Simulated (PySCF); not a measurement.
From one molecule to another.

First species: C₇H₅P.
InChI=1S/C7H5P/c1-2-7-3-5-8-6-4-7/h1,3-6H

Second species: thioacrolein, C3H4S.
SMILES with atom numbers: `[CH2:1]=[CH:2][CH:3]=[S:4]` (hydrogens: H5, H6 on C1; H7 on C2; H8 on C3)

Levels: PBE0/def2-SVPD for dipole moment, HOMO energy, LUMO energy, HOMO–LUMO gap, static isotropic polarisability and electronic spatial extent ⟨r²⟩ about the centre of nuclear charge; TDDFT PBE0/def2-SVPD for lowest singlet excitation; TDA PBE0/def2-SVPD for lowest triplet excitation (Tamm–Dancoff); GFN2-xTB for rotational constant A and rotational constant C. Geometries: GFN2-xTB. All species are isolated and taken at one optimised geometry, non-relativistic unless stated. Electronic properties by PySCF.

Dipoles, sizes and rotational constants follow the conformer. The torsions of the flexible species, by atom-mapped SMILES:
- `[CH2:1]=[CH:2][CH:3]=[S:4]`: C1–C2–C3–S4 180°

Values for the first species:

| Quantity | Value |
| --- | --- |
| Dipole moment | 1.09 D |
| HOMO energy | -6.88 eV |
| LUMO energy | -2.00 eV |
| HOMO–LUMO gap | 4.88 eV |
| Lowest singlet excitation | 4.55 eV |
| Lowest triplet excitation (Tamm–Dancoff) | 2.79 eV |
| Static isotropic polarisability | 109.1 au |
| Electronic spatial extent ⟨r²⟩ about the centre of nuclear charge | 1154 bohr² |
| Rotational constant A | 5.150 GHz |
| Rotational constant C | 0.937 GHz |

(1) Estimate the same properties for the second species, and the change in each.

Answers

(1) 
```csv
property,first,second,second less first
dipole moment,1.09 D,3.10 D,+2.01 D
HOMO energy,-6.88 eV,-6.58 eV,+0.30 eV
LUMO energy,-2.00 eV,-2.86 eV,-0.86 eV
HOMO–LUMO gap,4.88 eV,3.72 eV,-1.16 eV
lowest singlet excitation,4.55 eV,2.09 eV,-2.46 eV
lowest triplet excitation (Tamm–Dancoff),2.79 eV,1.59 eV,-1.20 eV
static isotropic polarisability,109.1 au,64.9 au,-44.2 au
electronic spatial extent ⟨r²⟩ about the centre of nuclear charge,1154 bohr²,450 bohr²,-704 bohr²
rotational constant A,5.150 GHz,46.587 GHz,+41.437 GHz
rotational constant C,0.937 GHz,2.672 GHz,+1.735 GHz
```

On the first: The 8 singlets span 4.55 to 6.07 eV, and their oscillator strengths add up to 0.60. The dipole equals about 3.6 × 10⁻³⁰ C·m (1 D = 3.33564 × 10⁻³⁰ C·m).

On the second: S1 lies 1.63 eV below the HOMO–LUMO gap; its leading configuration is HOMO→LUMO, weight 0.99.

Cost: of two timed runs behind this (TDDFT PBE0/def2-SVPD; inputs of 8 to 13 atoms), the shorter needed 5.3 s of wall time and the longer 37 s, on one thread of Arm Neoverse V1 (where recorded). Some hosts were shared, so the times are rough.
